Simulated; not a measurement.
**C2H2N2: ladder of methods at one geometry in Python**

How do the methods compare on C2H2N2, in result and in cost? Wanted for C2H2N2: a ladder of methods at one geometry.

All numbers are computed with an electronic-structure code, driven from Python. The levels of theory stand in the script.

## 1. Starting point

Bond lengths: H1–N2 1.026 Å, N2–C3 1.287 Å, C3–C4 1.442 Å, C4–N5 1.162 Å, C3–H6 1.100 Å. Angles: H1–N2–C3 110.0°, N2–C3–C4 115.2°, N2–C3–H6 125.0°, C4–C3–H6 119.8°, C3–C4–N5 177.3°.

The script reads c2h2n2.xyz:

```xyz
6

H    -1.95780   -0.38130    0.11900
N    -1.02620   -0.65420   -0.21430
C    -0.15320    0.21470    0.15820
C     1.20100   -0.06040   -0.25220
N     2.30870   -0.23610   -0.55780
H    -0.37240    1.11720    0.74700
```

## 2. Script

methods_c2h2n2.py reads:

```python
# -*- coding: utf-8 -*-
"""One geometry of C2H2N2, method by method."""

from pathlib import Path

import dft
import numpy as np

c2h2n2 = dft.Crystal.molecule_from_extxyz("c2h2n2.xyz")

job = c2h2n2.calculation().basis(gaussian="cc-pVDZ").accuracy("high")

print("functional    E (Ha)        dipole (D)   HOMO (eV)  LUMO (eV)")
for name in ["r2scan0", "b3lyp", "blyp", "r2scan"]:
    report = job.functional(name).forces().orbitals().run(threads=1, pin="off", runs_dir="runs").report
    lines = Path(report["orbitals_path"]).read_text().splitlines()
    field_of = lambda key: [line.split("=")[1].strip() for line in lines if line.startswith(key)]
    orbitals = [(27.211386 * float(e), s, float(n)) for e, s, n in zip(field_of("Ene="), field_of("Spin="), field_of("Occup="))]
    homo = max(e for e, _, n in orbitals if n > 0.5)
    lumo = min(e for e, _, n in orbitals if n < 0.5)
    dipole = 4.803205 * np.linalg.norm(report["charge_distribution"]["dipole_moment_e_ang"])
    print(f"{name:10s} {report['free_energy_ev'] / 27.211386246:14.6f} {dipole:9.3f} {homo:11.3f} {lumo:10.3f}")
```

## 3. The input behind the calls

The engine receives this input (first run):

```yaml
crystal:
  periodic: [false, false, false]
  atoms:
    - { symbol: H, position_ang: [-1.9578, -0.3813, 0.119] }
    - { symbol: "N", position_ang: [-1.0262, -0.6542, -0.2143] }
    - { symbol: C, position_ang: [-0.1532, 0.2147, 0.1582] }
    - { symbol: C, position_ang: [1.201, -0.0604, -0.2522] }
    - { symbol: "N", position_ang: [2.3087, -0.2361, -0.5578] }
    - { symbol: H, position_ang: [-0.3724, 1.1172, 0.747] }
accuracy: high
basis:
  gaussian:
    orbitals: cc-pVDZ
hamiltonian:
  xc: r2scan0
output:
  orbitals: {}
  forces: true
```

## 4. The run

Run with:

```
python methods_c2h2n2.py
```

The program printed:

```text
functional    E (Ha)        dipole (D)   HOMO (eV)  LUMO (eV)
r2scan0       -186.741090     4.264      -9.149     -2.079
b3lyp         -186.877153     4.082      -8.520     -2.269
blyp          -186.826965     3.889      -6.941     -2.899
r2scan        -186.771526     4.114      -7.548     -3.056
```

Wall time 24 s (1 thread of Intel Xeon Platinum 8259CL at 2.50GHz (Skylake/Cascade Lake), shared host); peak memory 0.29 GiB.

## 5. Inputs of later runs

The engine's inputs for the other runs:

Run 2, against run 1:

```diff
@@ -15 +15 @@
-  xc: r2scan0
+  xc: b3lyp
```

Run 3, against run 1:

```diff
@@ -15 +15 @@
-  xc: r2scan0
+  xc: blyp
```

Run 4, against run 1:

```diff
@@ -15 +15 @@
-  xc: r2scan0
+  xc: r2scan
```

## 6. The engine's runs

From the records of these 4 runs:

```
run  functional  energy (eV)  SCF cycles  CPU time (s)
  1     r2scan0   -5081.4839          21           7.2
  2       b3lyp   -5085.1864          20             5
  3        blyp   -5083.8207          20           4.4
  4      r2scan   -5082.3121          19           7.1
```

Totals under unlike functionals or potentials can't be compared directly.

The fields below are those of run 1.

## 7. Pictures from the orbitals

The fields below are evaluated on a grid from the run's orbitals.

Frontier orbitals at r2SCAN0/cc-pVDZ, with the share of their density that lies nearest to each atom:

```
orbital  energy (eV)                          lies on
 HOMO-1        -9.51        N5 37 %; N2 28 %; C4 19 %
   HOMO        -9.15  N2 68 %; H1, H6 about 11 % each
   LUMO        -2.08        N2 35 %; C3 27 %; N5 17 %
```

ELF in a plane through or near 6 of the atoms.

Values, 10 rows by 14 columns:
```
0.00 0.00 0.00 0.00 0.00 0.00 0.00 0.00 0.00 0.00 0.00 0.00 0.00 0.00
0.00 0.00 0.00 0.00 0.00 0.00 0.00 0.02 0.01 0.00 0.00 0.00 0.00 0.00
0.00 0.00 0.00 0.00 0.00 0.00 0.05 0.90 0.92 0.15 0.00 0.00 0.00 0.00
0.00 0.00 0.02 0.16 0.27 0.15 0.17 1.00 0.99 0.26 0.00 0.00 0.00 0.00
0.00 0.02 0.49 0.67 0.69 0.62 0.67 0.38 0.67 0.04 0.23 0.02 0.00 0.00
0.00 0.21 0.90 0.84 0.60 0.37 0.85 0.48 0.78 0.93 0.99 0.84 0.00 0.00
0.00 0.13 0.83 0.92 0.71 0.74 0.22 0.52 0.46 0.84 0.84 0.42 0.00 0.00
0.00 0.00 0.12 0.35 0.29 0.23 0.01 0.66 0.94 0.66 0.05 0.00 0.00 0.00
0.00 0.00 0.00 0.00 0.00 0.00 0.00 0.02 0.19 0.04 0.00 0.00 0.00 0.00
0.00 0.00 0.00 0.00 0.00 0.00 0.00 0.00 0.00 0.00 0.00 0.00 0.00 0.00
```
The map spans 9.9 Å across and 7.8 Å up, centred on the molecule. Atoms in the plane (x, y in Å): H1 (2.0, -0.4), N2 (1.0, -0.7), C3 (0.2, 0.3), C4 (-1.2, -0.1), N5 (-2.4, -0.3), H6 (0.5, 1.3).

On the surface of density 0.002 e/bohr³ the electrostatic potential runs from -1.53 V near N5 to 2.17 V near H1.

## 8. Results

| quantity | value |
| --- | --- |
| runs compared | 4 |
| HOMO-LUMO gap of the mean field (r2SCAN0/cc-pVDZ) | 7.07 eV |

**Reading.** All 4 runs converged (19 to 21 cycles). What to keep in mind:
- The geometry is a force-field or estimated start, not a minimum of this method, and the basis set is short of its limit. A lower total doesn't mark the better method: functionals have no common bound, and MP2 and coupled cluster aren't variational.
- b3lyp holds the VWN-RPA fit, as in Gaussian; the form of ORCA and Turbomole is b3lyp5.
- Levels such as HOMO and LUMO are orbital energies: with these approximate functionals they aren't the ionisation energy and electron affinity, and their gap isn't the fundamental gap.
